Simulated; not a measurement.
Reaction (substitution at a C–C bond): `CCCCSC` + H₂S → `CSCS` + `CCC`

Computed with an electronic-structure code on PBE0-D4/def2-TZVP structures; ΔE is electronic, products minus reactants. CCSD(T)/CBS is the MP2 limit (def2-TZVPP, def2-QZVPP) plus CCSD(T) − MP2 in def2-TZVPP, frozen cores. This one scheme is used for every species. DFT in def2-TZVPP. B3LYP here is the variant with VWN-RPA as its local correlation; programs differ in this. Each species was taken in one conformer, which may not be the lowest.

| level | ΔE (kJ/mol) | difference from CCSD(T)/CBS |
| --- | --- | --- |
| revPBE-D4 | 4.5 | -7.3 |
| B97M-V | 9.6 | -2.2 |
| B3LYP-D4 | 6.8 | -5.0 |
| CAM-B3LYP-D4 | 11.0 | -0.8 |
| ωB97X-V | 11.1 | -0.7 |
| PBE-QIDH | 10.0 | -1.8 |
| r2SCANh | 6.1 | -5.7 |
| r2SCAN0 | 7.5 | -4.3 |
| BHLYP | 7.3 | -4.5 |
| CAM-B3LYP | 7.8 | -4.0 |
| CCSD(T)/CBS | 11.8 | 0 |

Largest T1 diagnostic among the species: 0.011.

In def2-TZVPP, CCSD(T) changes the Hartree–Fock value by +5.9 kJ/mol (the triples alone add −0.6 kJ/mol) and MP2 changes it by +3.8 kJ/mol. From BLYP to BHLYP (50 % exact exchange), in def2-TZVPP and without D4, ΔE moves by +9.0 kJ/mol. At CCSD(T), def2-SVP lies +11.2 kJ/mol from the extrapolated value and def2-TZVPP +3.1 kJ/mol.

CCSD(T)/CBS has its own doubt, a few kJ/mol and more with outer-core shells, so smaller differences from it don't rank the levels.

Wall times of runs on species here (3 to 18 atoms): revPBE-D4/def2-TZVPP single point (4 runs), 0.15 to 3.5 s each on 2 threads, plus one NVIDIA H100 GPU for one of the runs; PBE0-D4/def2-TZVP vibrational analysis (3 runs), 2.9 s to 3.7 min each on 2 threads. They ran on AMD EPYC 7R13 or Arm Neoverse V1 (where recorded). Some hosts and some GPUs were shared, and the program was a development build.
